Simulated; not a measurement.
The same path of H₆OSi₂ (9 atoms, charge 0, multiplicity 1) was run twice with different band settings. Lost on the way: Si1–H2, Si1–H3. Made: H2–H3.

These are results of an electronic-structure code, RKS BHLYP-D4/def2-SVP, not measurements.

Relaxed end points:

```xyz
9
Properties=species:S:1:pos:R:3
Si 0.219 -0.059 0.177
H 0.384 0.098 1.639
H 1.486 0.297 -0.498
O -0.979 0.931 -0.350
Si -2.399 1.419 -1.009
H -3.538 0.823 -0.274
H -2.486 2.893 -0.928
H -2.475 1.004 -2.428
H -0.109 -1.472 -0.124
```

```xyz
9
Properties=species:S:1:pos:R:3
Si 0.312 -0.457 -1.052
H 0.561 0.346 1.577
H 1.146 0.689 1.243
O -0.811 0.710 -1.395
Si -2.313 1.338 -1.094
H -2.913 0.668 0.083
H -2.183 2.786 -0.829
H -3.176 1.129 -2.277
H -0.522 -1.276 -0.052
```

Common settings: climbing image yes; spring 5.0 eV/Å²; optimiser quadratic models (default); start path through a guess of the saddle point; force threshold 0.05 eV/Å; iteration limit 60; end points relaxed.

| run | movable images |
| --- | --- |
| 1 | 5 |
| 2 | 2 |

(1) What does each run give, and how far can it be trusted?

Results:

(1) Run 1: converged after 20 iterations, highest image 3.193 eV above the first end. A structure lower than the first end lies on the path between it and the top, so the climb from that side starts below the end, which may itself be a saddle point or a shallow side well. Neighbouring images differ by up to 3.2 eV, so the band resolves the path poorly. A vibrational analysis at the climbing image gives one clearly imaginary mode, 1392i cm⁻¹, and a faint second one (23i cm⁻¹) that may be numerical noise or a soft torsion: probably a first-order saddle point.
Run 2: converged after 32 iterations, highest image 2.291 eV above the first end. Neighbouring images differ by up to 2.3 eV, so the band resolves the path poorly. The order of the point at the top wasn't checked. So few images can step over the top or miss a turn of the path.
The orbitals stay closed-shell, which can raise the energy where a bond breaks towards radicals; this wasn't checked here.

Wall time of the runs: BHLYP-D4/def2-SVP relaxation (2 runs, 9 atoms), 14 to 17 s each; BHLYP-D4/def2-SVP vibrational analysis, 90 s; BHLYP-D4/def2-SVP path search (2 runs, 9 atoms), 2.6 to 4 min each. They ran on one thread of Arm Neoverse V1. Launch command: `dft run input.yaml --threads 1 --pin off --max-ram 2048MiB --backend cpu --events-out ev --progress --plain --runs-dir out`. The times give a sense of scale, and aren't a controlled comparison. The hosts were shared with other jobs. The program was a development build.
